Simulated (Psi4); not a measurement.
**CH3Al (SMILES C[Al]) at BLYP/cc-pVTZ**

Aim: the vertical ionisation energy of CH3Al at BLYP/cc-pVTZ, from 2 runs. 

The calculation is run with Psi4 1.11.

1 further run of the same task is left out (set aside as unsound or not needed).

### Step 1. The structure to begin with

The species is CH3Al (5 atoms), meant as a singlet with charge 0. As SMILES, `C[Al]`. The coordinates come from a PBE0-D4/def2-TZVP relaxation.

Bond lengths: C1–Al2 1.988 Å, C1–H3 1.098 Å, C1–H4 1.098 Å, C1–H5 1.098 Å. Angles: Al2–C1–H3 111.8°, Al2–C1–H4 111.8°, Al2–C1–H5 111.8°, H3–C1–H4 107.1°, H3–C1–H5 107.1°, H4–C1–H5 107.1°.

### Step 2. The energy at BLYP/cc-pVTZ

The input, calc.in:

```
memory 2.2 GB

molecule mol {
  0 1
  C     -0.131220    -0.057510     0.054000
  Al     1.572690     0.689240    -0.647230
  H     -0.230740    -1.127460    -0.171770
  H     -0.205100     0.049890     1.144270
  H     -1.005630     0.445840    -0.379270
  units angstrom
  symmetry c1
}

set {
  puream               true
  e_convergence        1e-09
  d_convergence        1e-08
  scf_type             pk
  dft_radial_points    99
  dft_spherical_points 590
}

result, w = energy('blyp/cc-pVTZ', return_wfn=True)
```

Launch:

```bash
$ psi4 -i calc.in -o calc.out -n 1
```

calc.out:

```text
[...]
  Running in c1 symmetry.
[...]
  Nuclear repulsion =   38.261471693784713
[...]
  Multiplicity = 1
[...]
  Nalpha       = 11
  Nbeta        = 11
[...]
    Number of basis functions: 106
[...]
   @RKS iter   1:  -281.79615795749532   -3.47468e-02   9.63970e-03 ADIIS/DIIS
[...]
   @RKS iter  11:  -282.31003607071267   -1.15165e-10   8.21052e-09 DIIS
[...]
    Orbital Energies [Eh]
    ---------------------
    Doubly Occupied:
       1A    -55.452093     2A     -9.866722     3A     -3.923379
       4A     -2.536683     5A     -2.536683     6A     -2.527112
       7A     -0.597275     8A     -0.338965     9A     -0.338964
      10A     -0.299938    11A     -0.165634
[...]
  @RKS Final Energy:  -282.31003607071267
   => Energetics <=
    Nuclear Repulsion Energy =             38.2614716937847135
    One-Electron Energy =                -465.9989059784770689
    Two-Electron Energy =                 170.5447964663754306
    DFT Exchange-Correlation Energy =     -25.1173982523957200
    Empirical Dispersion Energy =           0.0000000000000000
    VV10 Nonlocal Energy =                  0.0000000000000000
    Total Energy =                       -282.3100360707126697
[...]
 Multipole Moments:
 ------------------------------------------------------------------------------------
     Multipole            Electronic (a.u.)      Nuclear  (a.u.)        Total (a.u.)
 ------------------------------------------------------------------------------------
 L = 1.  Multiply by 2.5417464519 to convert [e a0] to [Debye]
 Dipole X            :          4.3621836           -4.5782441           -0.2160605
 Dipole Y            :          1.9117460           -2.0064375           -0.0946915
 Dipole Z            :         -1.7952328            1.8841495            0.0889167
 Magnitude           :                                                    0.2521008
[...]
```

It took 22 s on 1 thread of Intel Xeon Platinum 8259CL at 2.50GHz (Skylake/Cascade Lake), shared host; peak memory 1.1 GiB.

### Step 3. The doublet cation, same level

The input, job.py:

```python
import psi4

psi4.set_memory('2200 MB')
psi4.set_num_threads(1)
psi4.core.set_output_file('run.log', False)

m = psi4.geometry("""
1 2
C     -0.131220    -0.057510     0.054000
Al     1.572690     0.689240    -0.647230
H     -0.230740    -1.127460    -0.171770
H     -0.205100     0.049890     1.144270
H     -1.005630     0.445840    -0.379270
symmetry c1
""")

options = {'basis': 'cc-pVTZ', 'reference': 'uks', 'puream': True, 'e_convergence': 1e-09, 'd_convergence': 1e-08, 'scf_type': 'pk', 'dft_radial_points': 99, 'dft_spherical_points': 590, 'maxiter': 100}
psi4.set_options(options)

energy_value = psi4.energy('blyp', molecule=m)
print(f'total energy {energy_value:.8f} hartree = {energy_value * 27.211386:.5f} eV')
```

Launch:

```bash
$ python job.py
```

run.log:

```text
[...]
  Running in c1 symmetry.
[...]
  Nuclear repulsion =   38.261471693784713
[...]
  Multiplicity = 2
[...]
  Nalpha       = 11
  Nbeta        = 10
[...]
    Number of basis functions: 106
[...]
   @UKS iter   1:  -281.54540297424904    2.16008e-01   9.10131e-03 ADIIS/DIIS
[...]
   @UKS iter  12:  -282.03118244203819   -5.57066e-12   5.57418e-09 DIIS
[...]
   @S^2 Observed:                7.536009919E-01
[...]
    Orbital Energies [Eh]
    ---------------------
    Alpha Occupied:
       1A    -55.759708     2A    -10.126195     3A     -4.226139
       4A     -2.838483     5A     -2.838483     6A     -2.832922
       7A     -0.838206     8A     -0.567653     9A     -0.567652
      10A     -0.563499    11A     -0.437936
    Alpha Virtual:
      12A     -0.307187    13A     -0.307187    14A     -0.193472
      15A     -0.114411    16A     -0.106802    17A     -0.106801
      18A     -0.062461    19A     -0.061542    20A     -0.061542
      21A     -0.048195    22A     -0.048195    23A     -0.000779
      24A     -0.000779    25A     -0.000528    26A      0.108822
[...]
  @UKS Final Energy:  -282.03118244203819
   => Energetics <=
    Nuclear Repulsion Energy =             38.2614716937847135
    One-Electron Energy =                -460.0877819181033033
    Two-Electron Energy =                 164.6699434608671595
    DFT Exchange-Correlation Energy =     -24.8748156785867280
    Empirical Dispersion Energy =           0.0000000000000000
    VV10 Nonlocal Energy =                  0.0000000000000000
    Total Energy =                       -282.0311824420381868
[...]
 Multipole Moments:
 ------------------------------------------------------------------------------------
     Multipole            Electronic (a.u.)      Nuclear  (a.u.)        Total (a.u.)
 ------------------------------------------------------------------------------------
 L = 1.  Multiply by 2.5417464519 to convert [e a0] to [Debye]
 Dipole X            :          5.0531346           -4.5782441            0.4748905
 Dipole Y            :          2.2145629           -2.0064375            0.2081254
 Dipole Z            :         -2.0795849            1.8841495           -0.1954355
 Magnitude           :                                                    0.5541049
[...]
```

The script printed:

```text
total energy -282.03118244 hartree = -7674.45937 eV
```

Wall time 33 s (1 thread of Intel Xeon Platinum 8259CL at 2.50GHz (Skylake/Cascade Lake), shared host); peak memory 1.1 GiB.

### Step 4. Summary of results

At BLYP/cc-pVTZ:

| quantity | value |
| --- | --- |
| singlet CH3Al: total energy | -282.31004 Eh |
| singlet CH3Al: dipole moment | 0.64 D |
| singlet CH3Al: HOMO energy | -4.51 eV |
| singlet CH3Al: LUMO energy | -1.95 eV |
| singlet CH3Al: HOMO–LUMO gap | 2.56 eV |
| doublet cation: total energy | -282.03118 Eh |
| doublet cation: HOMO energy (highest over α and β) | -11.92 eV |
| doublet cation: LUMO energy (lowest over α and β) | -10.69 eV |
| doublet cation: ⟨S²⟩ | 0.754 |
| vertical ionisation energy (to the doublet cation) | 7.588 eV |

Removing an electron at fixed nuclei costs 7.59 eV (175 kcal/mol). The negative HOMO energy of the first species, 4.51 eV, lies 3.08 eV below that difference.
